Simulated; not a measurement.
## Molecular dynamics of ClH₄NSi

Input file:

```yaml
crystal:
  periodic: [false, false, false]
  atoms:
    - { symbol: Si, position_ang: [0.050232, 0.000131, -0.02889] }
    - { symbol: Cl, position_ang: [0.02212, -0.001362, 2.075815] }
    - { symbol: "N", position_ang: [1.615876, 0.000223, -0.764191] }
    - { symbol: H, position_ang: [2.197576, -0.838997, -0.689183] }
    - { symbol: H, position_ang: [2.198336, 0.838769, -0.687555] }
    - { symbol: H, position_ang: [-0.655328, 1.249143, -0.458868] }
    - { symbol: H, position_ang: [-0.655912, -1.247907, -0.460729] }
basis:
  gaussian: { orbitals: def2-SVP }
hamiltonian:
  xc: pbe
md:
  timestep: 1.0
  n_steps: 250
  ensemble: nvt_langevin
  temperature: 400.0
  initial_velocities: maxwell_boltzmann
  seed: 454144
  friction: 0.005
```

Run as:

```bash
$ dft run input.yaml --threads 1 --pin off --max-ram 2048MiB --backend cpu --events-out ev --progress --plain --runs-dir out
```

It starts from a relaxed structure.

Output, in part (one step line in 5, the closing report, with atoms numbered from 0):

```
md step     0: t =     0.00 fs  T =   342.9 K  F+E_penalty+E_count = -21938.58739261 eV  E_kin = 0.310224 eV  (24 SCF iters)
md step     5: t =     5.00 fs  T =   256.7 K  F+E_penalty+E_count = -21938.50664193 eV  E_kin = 0.232266 eV  (27 SCF iters)
md step    10: t =    10.00 fs  T =   261.3 K  F+E_penalty+E_count = -21938.46433955 eV  E_kin = 0.236403 eV  (27 SCF iters)
md step    15: t =    15.00 fs  T =   296.2 K  F+E_penalty+E_count = -21938.48855301 eV  E_kin = 0.268032 eV  (27 SCF iters)
md step    20: t =    20.00 fs  T =   302.3 K  F+E_penalty+E_count = -21938.48028455 eV  E_kin = 0.273504 eV  (27 SCF iters)
md step    25: t =    25.00 fs  T =   229.5 K  F+E_penalty+E_count = -21938.44012588 eV  E_kin = 0.207682 eV  (27 SCF iters)
md step    30: t =    30.00 fs  T =   164.8 K  F+E_penalty+E_count = -21938.40566943 eV  E_kin = 0.149099 eV  (27 SCF iters)
md step    35: t =    35.00 fs  T =   247.7 K  F+E_penalty+E_count = -21938.42918735 eV  E_kin = 0.224091 eV  (27 SCF iters)
md step    40: t =    40.00 fs  T =   269.0 K  F+E_penalty+E_count = -21938.42077091 eV  E_kin = 0.243420 eV  (27 SCF iters)
md step    45: t =    45.00 fs  T =   234.5 K  F+E_penalty+E_count = -21938.33715991 eV  E_kin = 0.212136 eV  (27 SCF iters)
md step    50: t =    50.00 fs  T =   179.3 K  F+E_penalty+E_count = -21938.32699602 eV  E_kin = 0.162195 eV  (27 SCF iters)
md step    55: t =    55.00 fs  T =   221.9 K  F+E_penalty+E_count = -21938.42162755 eV  E_kin = 0.200787 eV  (27 SCF iters)
md step    60: t =    60.00 fs  T =   251.4 K  F+E_penalty+E_count = -21938.42691255 eV  E_kin = 0.227484 eV  (27 SCF iters)
md step    65: t =    65.00 fs  T =   243.4 K  F+E_penalty+E_count = -21938.43803537 eV  E_kin = 0.220245 eV  (27 SCF iters)
md step    70: t =    70.00 fs  T =   230.8 K  F+E_penalty+E_count = -21938.44506232 eV  E_kin = 0.208853 eV  (27 SCF iters)
md step    75: t =    75.00 fs  T =   298.1 K  F+E_penalty+E_count = -21938.49286473 eV  E_kin = 0.269729 eV  (26 SCF iters)
md step    80: t =    80.00 fs  T =   314.1 K  F+E_penalty+E_count = -21938.48029961 eV  E_kin = 0.284179 eV  (27 SCF iters)
md step    85: t =    85.00 fs  T =   243.6 K  F+E_penalty+E_count = -21938.42534994 eV  E_kin = 0.220435 eV  (27 SCF iters)
md step    90: t =    90.00 fs  T =   348.2 K  F+E_penalty+E_count = -21938.48578300 eV  E_kin = 0.315083 eV  (27 SCF iters)
md step    95: t =    95.00 fs  T =   354.3 K  F+E_penalty+E_count = -21938.49390813 eV  E_kin = 0.320558 eV  (26 SCF iters)
md step   100: t =   100.00 fs  T =   351.7 K  F+E_penalty+E_count = -21938.48435065 eV  E_kin = 0.318184 eV  (27 SCF iters)
md step   105: t =   105.00 fs  T =   300.8 K  F+E_penalty+E_count = -21938.43727290 eV  E_kin = 0.272211 eV  (27 SCF iters)
md step   110: t =   110.00 fs  T =   312.9 K  F+E_penalty+E_count = -21938.43667599 eV  E_kin = 0.283110 eV  (27 SCF iters)
md step   115: t =   115.00 fs  T =   387.3 K  F+E_penalty+E_count = -21938.45567046 eV  E_kin = 0.350469 eV  (26 SCF iters)
md step   120: t =   120.00 fs  T =   330.0 K  F+E_penalty+E_count = -21938.38436603 eV  E_kin = 0.298588 eV  (27 SCF iters)
md step   125: t =   125.00 fs  T =   334.6 K  F+E_penalty+E_count = -21938.41833606 eV  E_kin = 0.302757 eV  (27 SCF iters)
md step   130: t =   130.00 fs  T =   328.9 K  F+E_penalty+E_count = -21938.39612408 eV  E_kin = 0.297579 eV  (27 SCF iters)
md step   135: t =   135.00 fs  T =   394.8 K  F+E_penalty+E_count = -21938.40504307 eV  E_kin = 0.357213 eV  (26 SCF iters)
md step   140: t =   140.00 fs  T =   433.1 K  F+E_penalty+E_count = -21938.41979839 eV  E_kin = 0.391874 eV  (27 SCF iters)
md step   145: t =   145.00 fs  T =   397.6 K  F+E_penalty+E_count = -21938.35001057 eV  E_kin = 0.359788 eV  (27 SCF iters)
md step   150: t =   150.00 fs  T =   402.1 K  F+E_penalty+E_count = -21938.37509178 eV  E_kin = 0.363855 eV  (27 SCF iters)
md step   155: t =   155.00 fs  T =   414.8 K  F+E_penalty+E_count = -21938.40031091 eV  E_kin = 0.375310 eV  (26 SCF iters)
md step   160: t =   160.00 fs  T =   475.5 K  F+E_penalty+E_count = -21938.40764136 eV  E_kin = 0.430230 eV  (27 SCF iters)
md step   165: t =   165.00 fs  T =   401.4 K  F+E_penalty+E_count = -21938.28355734 eV  E_kin = 0.363235 eV  (27 SCF iters)
md step   170: t =   170.00 fs  T =   514.5 K  F+E_penalty+E_count = -21938.39808387 eV  E_kin = 0.465491 eV  (27 SCF iters)
md step   175: t =   175.00 fs  T =   505.2 K  F+E_penalty+E_count = -21938.32837370 eV  E_kin = 0.457096 eV  (26 SCF iters)
md step   180: t =   180.00 fs  T =   523.1 K  F+E_penalty+E_count = -21938.34575642 eV  E_kin = 0.473344 eV  (27 SCF iters)
md step   185: t =   185.00 fs  T =   475.8 K  F+E_penalty+E_count = -21938.30293912 eV  E_kin = 0.430515 eV  (27 SCF iters)
md step   190: t =   190.00 fs  T =   520.2 K  F+E_penalty+E_count = -21938.34981293 eV  E_kin = 0.470671 eV  (27 SCF iters)
md step   195: t =   195.00 fs  T =   569.6 K  F+E_penalty+E_count = -21938.36337113 eV  E_kin = 0.515370 eV  (25 SCF iters)
md step   200: t =   200.00 fs  T =   483.3 K  F+E_penalty+E_count = -21938.28971777 eV  E_kin = 0.437301 eV  (27 SCF iters)
md step   205: t =   205.00 fs  T =   559.9 K  F+E_penalty+E_count = -21938.30253678 eV  E_kin = 0.506578 eV  (25 SCF iters)
md step   210: t =   210.00 fs  T =   507.0 K  F+E_penalty+E_count = -21938.24157065 eV  E_kin = 0.458762 eV  (27 SCF iters)
md step   215: t =   215.00 fs  T =   547.9 K  F+E_penalty+E_count = -21938.32222308 eV  E_kin = 0.495733 eV  (26 SCF iters)
md step   220: t =   220.00 fs  T =   272.5 K  F+E_penalty+E_count = -21938.10443658 eV  E_kin = 0.246552 eV  (27 SCF iters)
md step   225: t =   225.00 fs  T =   435.7 K  F+E_penalty+E_count = -21938.31148856 eV  E_kin = 0.394237 eV  (27 SCF iters)
md step   230: t =   230.00 fs  T =   356.4 K  F+E_penalty+E_count = -21938.26882117 eV  E_kin = 0.322502 eV  (27 SCF iters)
md step   235: t =   235.00 fs  T =   373.9 K  F+E_penalty+E_count = -21938.24229887 eV  E_kin = 0.338307 eV  (26 SCF iters)
md step   240: t =   240.00 fs  T =   289.7 K  F+E_penalty+E_count = -21938.13291007 eV  E_kin = 0.262151 eV  (27 SCF iters)
md step   245: t =   245.00 fs  T =   506.4 K  F+E_penalty+E_count = -21938.30314502 eV  E_kin = 0.458178 eV  (27 SCF iters)
md step   250: t =   250.00 fs  T =   449.8 K  F+E_penalty+E_count = -21938.26447382 eV  E_kin = 0.406958 eV  (26 SCF iters)
Total energy: -21938.26450411 eV, -806.2163502362 hartree
Atom 0 at    -0.090586    -0.680730     0.721759 Å, force     0.925227     0.787167    -1.195023 eV/Å
Atom 1 at     0.873362     0.397713     2.296686 Å, force    -0.056611    -0.136552    -0.509779 eV/Å
Atom 2 at     0.842259    -1.291835    -0.685358 Å, force    -0.260271    -1.423968     2.750999 eV/Å
Atom 3 at     1.592697    -2.051012    -0.525059 Å, force    -1.323480     1.697712    -0.500370 eV/Å
Atom 4 at     0.997853    -0.621503    -1.397016 Å, force     0.812449     0.775960    -1.300432 eV/Å
Atom 5 at    -1.222302     0.256309     0.257446 Å, force     0.567822    -0.509653     0.009948 eV/Å
Atom 6 at    -0.487419    -1.883326     1.370921 Å, force    -0.665136    -1.190667     0.744657 eV/Å
Dipole moment:     0.097760    -0.174583    -0.411185 e Å
```

The run went to its last step. The mean temperature of the second half is 14 % above the set value. A run of 0.25 ps of so small a system gives no equilibrium averages.

The same pairs are bonded in the first frame and the last. Pairs count as bonded within 1.25 times the sum of covalent radii (0.12 Å more for H–H).

Last frame:

```xyz
7
Properties=species:S:1:pos:R:3
Si -0.091 -0.681 0.722
Cl 0.873 0.398 2.297
N 0.842 -1.292 -0.685
H 1.593 -2.051 -0.525
H 0.998 -0.622 -1.397
H -1.222 0.256 0.257
H -0.487 -1.883 1.371
```

Time of the run: 6.4 min on 1 thread of Arm Neoverse V1, with other jobs on the host, peak memory 0.12 GiB.
